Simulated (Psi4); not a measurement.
# BH2Cl (SMILES [H]B([H])Cl): CCSD(T)/cc-pVTZ-DK (sfX2C, Cholesky decomposition, Cholesky for correlation)

Aim: the energy difference between two shapes of BH2Cl at CCSD(T)/cc-pVTZ-DK (sfX2C, Cholesky decomposition, Cholesky for correlation), from 2 runs. 

The results are computed with Psi4 1.11.

**1. The molecule**

BH2Cl: 4 atoms, total charge 0, spin state singlet. As SMILES, `[H]B([H])Cl`. The shape is that of a GFN2-xTB optimisation.

Bond lengths: B1–Cl4 1.673 Å, B1–H2 1.172 Å, B1–H3 1.172 Å. Angles: H2–B1–Cl4 119.1°, H3–B1–Cl4 119.0°, H2–B1–H3 121.9°.

**2. A single-point energy at CCSD(T)/cc-pVTZ-DK (sfX2C, Cholesky decomposition, Cholesky for correlation)**

Contents of input.inp:

```
memory 1600 MB

molecule geom {
  B      0.13097692     0.21622246    -0.00077479
  H      2.34343047     0.13364143     0.02936634
  H     -0.96778544     2.13839519    -0.03581031
  Cl    -1.50664084    -2.48827798     0.00723765
  units au
}

set basis cc-pVTZ-DK
set freeze_core true
set scf_type cd
set cc_type cd
set relativistic x2c

result, w = energy('ccsd(t)', return_wfn=True)
```

Started as:

```console
$ psi4 input.inp input.out -n 1
```

input.out:

```text
[...]
  Running in c1 symmetry.
[...]
  Nuclear repulsion =   38.958045599719050
[...]
  Multiplicity = 1
[...]
  Nalpha       = 12
  Nbeta        = 12
[...]
    Number of basis functions: 92
[...]
    WARNING: The X2C and Dirac Hamiltonians have substatially different eigenvalues!
             This is probably caused by the recontraction of the basis set.
[...]
   @RHF iter   1:  -486.79706002061289   -4.48535e-01   1.43653e-03 DIIS/ADIIS
[...]
   @RHF iter  10:  -486.80983311143228   -1.39266e-11   4.86259e-09 DIIS
[...]
    Orbital Energies [Eh]
    ---------------------
    Doubly Occupied:
       1A   -105.214641     2A    -10.635844     3A     -8.037293
       4A     -8.036201     5A     -8.035631     6A     -7.652442
       7A     -1.138148     8A     -0.709900     9A     -0.571931
      10A     -0.551723    11A     -0.495811    12A     -0.436122
[...]
  @RHF Final Energy:  -486.80983311143228
   => Energetics <=
    Nuclear Repulsion Energy =             38.9580455997190498
    One-Electron Energy =                -748.5043835833985213
    Two-Electron Energy =                 222.7365048722471670
    Total Energy =                       -486.8098331114322832
[...]
 Multipole Moments:
 ------------------------------------------------------------------------------------
     Multipole            Electronic (a.u.)      Nuclear  (a.u.)        Total (a.u.)
 ------------------------------------------------------------------------------------
 L = 1.  Multiply by 2.5417464519 to convert [e a0] to [Debye]
 Dipole X            :         -1.2266971            1.3494151            0.1227180
 Dipole Y            :         -2.0261191            2.2287107            0.2025917
 Dipole Z            :          0.0056522           -0.0063272           -0.0006751
 Magnitude           :                                                    0.2368619
[...]
      * MP2 total energy:                  -487.104561169011
[...]
      * CCSD total energy:                 -487.133989833792
[...]
      * CCSD(T) total energy                -487.146075127458
[...]
```

Run time: 29 s. Hardware: 1 thread of AMD EPYC 7R43 (Zen 3), shared host; peak memory 0.47 GiB.

**3. The distorted shape**

Contents of job.json:

```json
{
 "schema_name": "qcschema_input",
 "schema_version": 1,
 "molecule": {
  "schema_name": "qcschema_molecule",
  "schema_version": 2,
  "symbols": ["B", "H", "H", "Cl"],
  "geometry": [0.18966047, 0.28681696, 0.09620974, 2.36820289, 0.07161873, -0.10587002, -0.96036071, 2.02907264, -0.06916398, -1.37486646, -2.33112457, 0.04401172],
  "molecular_charge": 0,
  "molecular_multiplicity": 1
 },
 "driver": "energy",
 "model": {
  "method": "ccsd(t)",
  "basis": "cc-pVTZ-DK"
 },
 "keywords": {
  "reference": "rhf",
  "freeze_core": true,
  "scf_type": "cd",
  "cc_type": "cd",
  "relativistic": "x2c"
 }
}
```

Started as:

```console
$ psi4 --qcschema job.json -n 1 --memory 1600MB
```

stdout:

```text
[...]
  Running in c1 symmetry.
[...]
  Nuclear repulsion =   40.487372067712819
[...]
  Multiplicity = 1
[...]
  Nalpha       = 12
  Nbeta        = 12
[...]
    Number of basis functions: 92
[...]
    WARNING: The X2C and Dirac Hamiltonians have substatially different eigenvalues!
             This is probably caused by the recontraction of the basis set.
[...]
   @RHF iter   1:  -486.78101244266452   -3.28242e-01   1.56193e-03 DIIS/ADIIS
[...]
   @RHF iter  10:  -486.79584013956912   -1.67120e-11   5.45484e-09 DIIS
[...]
    Orbital Energies [Eh]
    ---------------------
    Doubly Occupied:
       1A   -105.210913     2A    -10.634355     3A     -8.035911
       4A     -8.034605     5A     -8.033939     6A     -7.634381
       7A     -1.150322     8A     -0.715143     9A     -0.590972
      10A     -0.549829    11A     -0.500940    12A     -0.432683
[...]
  @RHF Final Energy:  -486.79584013956912
   => Energetics <=
    Nuclear Repulsion Energy =             40.4873720677128190
    One-Electron Energy =                -751.5184385759932866
    Two-Electron Energy =                 224.2352263687113236
    Total Energy =                       -486.7958401395691226
[...]
 Multipole Moments:
 ------------------------------------------------------------------------------------
     Multipole            Electronic (a.u.)      Nuclear  (a.u.)        Total (a.u.)
 ------------------------------------------------------------------------------------
 L = 1.  Multiply by 2.5417464519 to convert [e a0] to [Debye]
 Dipole X            :         -1.1945242            1.2715969            0.0770727
 Dipole Y            :         -1.8559350            2.0315601            0.1756250
 Dipole Z            :          0.2152965           -0.1568613            0.0584352
 Magnitude           :                                                    0.2004970
[...]
      * MP2 total energy:                  -487.091911770688
[...]
      * CCSD total energy:                 -487.120897279832
[...]
      * CCSD(T) total energy                -487.132929614473
[...]
```

The result, in JSON:

```text
{
 "driver": "energy",
 "model": {
  "method": "ccsd(t)",
  "basis": "cc-pVTZ-DK"
 },
 "success": true,
 "return_result": -487.1329296144735,
 "properties": {
  "calcinfo_nbasis": 92,
  "calcinfo_nmo": 92,
  "calcinfo_nalpha": 12,
  "calcinfo_nbeta": 12,
  "calcinfo_natom": 4,
  "nuclear_repulsion_energy": 40.48737206771282,
  "return_energy": -487.1329296144735,
  "scf_one_electron_energy": -751.5184385759933,
  "scf_two_electron_energy": 224.23522636871132,
  "scf_dipole_moment": [0.07707270905673713, 0.1756250494876368, 0.05843518168258599],
  "scf_total_energy": -486.7958401395691,
  "scf_iterations": 10,
  "mp2_same_spin_correlation_energy": -0.06511059830133337,
  "mp2_opposite_spin_correlation_energy": -0.23096103281755134,
  "mp2_singles_energy": 0.0,
  "mp2_doubles_energy": -0.2960716311188847,
  "mp2_correlation_energy": -0.2960716311188847,
  "mp2_total_energy": -487.091911770688,
  "ccsd_same_spin_correlation_energy": -0.06280167611718258,
  "ccsd_opposite_spin_correlation_energy": -0.26225546414580764,
  "ccsd_singles_energy": 0.0,
  "ccsd_doubles_energy": -0.3250571402629902,
  "ccsd_correlation_energy": -0.3250571402629902,
  "ccsd_total_energy": -487.1208972798321,
  "ccsd_iterations": 14,
  "ccsd_prt_pr_correlation_energy": -0.33708947490435376,
  "ccsd_prt_pr_total_energy": -487.1329296144735
 }
}
```

Wall time 28 s (1 thread of AMD EPYC 7R43 (Zen 3), shared host); peak memory 0.48 GiB.

**4. Outcome**

At CCSD(T)/cc-pVTZ-DK (sfX2C, Cholesky decomposition, Cholesky for correlation), 6 core orbitals frozen:

| quantity | value |
| --- | --- |
| first shape: total energy | -487.14608 Eh |
| first shape: HOMO energy (Hartree–Fock orbitals) | -11.87 eV |
| first shape: LUMO energy (Hartree–Fock orbitals) | 1.97 eV |
| first shape: HOMO–LUMO gap (Hartree–Fock orbitals) | 13.84 eV |
| first shape: correlation energy (6 core orbitals frozen) | -336.2 mEh |
| first shape: (T) correction | -12.09 mEh |
| first shape: T1 diagnostic | 0.011 |
| distorted shape: total energy | -487.13293 Eh |
| distorted shape: HOMO energy (Hartree–Fock orbitals) | -11.77 eV |
| distorted shape: LUMO energy (Hartree–Fock orbitals) | 2.10 eV |
| distorted shape: HOMO–LUMO gap (Hartree–Fock orbitals) | 13.87 eV |
| distorted shape: correlation energy (6 core orbitals frozen) | -337.1 mEh |
| distorted shape: (T) correction | -12.03 mEh |
| distorted shape: T1 diagnostic | 0.011 |
| energy change with the atoms displaced | 0.358 eV |

In words: With the atoms displaced the energy rises by 0.36 eV (8.2 kcal/mol). The first shape isn't relaxed at this level, so the change isn't measured from a minimum. The triples (first shape) make up 3.6 % of the correlation energy. The triples (distorted shape) make up 3.6 % of the correlation energy.
